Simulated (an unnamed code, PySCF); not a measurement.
Noncovalent pair: CH4 (SMILES C) (first 5 atoms) with C2H4 (SMILES C=C); geometry from B3LYP-D3(BJ)/def2-TZVP, rigid monomers moved along the line of their centres of mass till H2···C6 is 3.42 Å.
(charge 0, multiplicity 1):
```xyz
11

C      0.01115    -0.01387    -0.44917
H      0.57466     0.14077     0.46941
H      0.58797     0.34761    -1.29958
H     -0.19266    -1.07662    -0.57515
H     -0.93059     0.53087    -0.39221
C     -0.52338     0.02185     3.70514
C      0.50233     0.00715     4.54318
H     -0.91375    -0.88768     3.26518
H     -1.01415     0.94472     3.42083
H      0.89324     0.91754     4.98142
H      0.99367    -0.91602     4.82600
```

Counterpoise-corrected where a basis set is named; no monomer relaxation.

Programs: unnamed code (Gaussian orbitals); PySCF for the dispersion terms.

Task: One of these levels gives 0.08 kcal/mol for the interaction energy. Name it.
(A) HF/aug-cc-pVDZ
(B) r2SCAN/def2-TZVPPD
(C) PBE-D3(BJ)/def2-TZVPPD

Result: A, HF/aug-cc-pVDZ. The others give -0.63 (PBE-D3(BJ)/def2-TZVPPD), -0.23 (r2SCAN/def2-TZVPPD)

The unnamed code is an electronic-structure program.
